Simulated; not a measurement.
C4H6S can be A, `C#CCCS`, or B, `C/C=C1\CS1`.

Calculated with an electronic-structure code (gas phase, PBE0-D4/def2-TZVP geometries, no zero-point term in ΔE). CCSD(T)/CBS is the MP2 limit (def2-TZVPP, def2-QZVPP) plus CCSD(T) − MP2 in def2-TZVPP, frozen cores. Functionals use def2-TZVPP. B3LYP here is the variant with VWN-RPA as its local correlation; programs differ in this. Each species was taken in one conformer, which may not be the lowest.

Which isomer does CCSD(T)/CBS put lower? Give the gap. (Estimate.)

The program gave: B, by 8.7 kcal/mol.

Give E(B) − E(A) in kcal/mol with PBE0-D4, LDA (SPW92), BLYP-D4, PBE-D4, B3LYP-D4, B3LYP, ωB97M-V. (An estimate is asked.)

Computed: PBE0-D4 -15.7, LDA (SPW92) -18.6, BLYP-D4 -11.6, PBE-D4 -16.8, B3LYP-D4 -11.2, B3LYP -11.4, ωB97M-V -10.1. None reverses the order clearly.

Does the order hold for the free energy at 298.15 K (harmonic terms from PBE0-D4)? (Best estimate.)

The program gave: Yes: G(B) − G(A) = -6.4 kcal/mol, for one conformer each.

Largest T1 diagnostic: 0.012.

From r2SCAN to r2SCAN0 (25 % exact exchange), in def2-TZVPP and without D4, E(B) − E(A) moves by +0.7 kcal/mol. Leaving LDA and LC-ωPBE aside and taking each functional with its dispersion term where it has one, the values, not all of them listed here, spread over 7.4 kcal/mol, from PBE-D4 to BHLYP-D4. LDA lies −1.7 kcal/mol from PBE without D4.

Wall times of runs on species here (11 atoms): BLYP-D4/def2-TZVPP single point (2 runs), 2 to 2.7 s each; BHLYP-D4/def2-TZVPP single point (2 runs), 2.9 to 4.9 s each; wB97M-V/def2-TZVPP single point (2 runs), 10 to 14 s each; PBE0-D4/def2-TZVP vibrational analysis (2 runs), 2.4 min each. They ran on 4 threads of Arm Neoverse V1 (where recorded). Some hosts were shared, so the times are rough. The program was a development build.
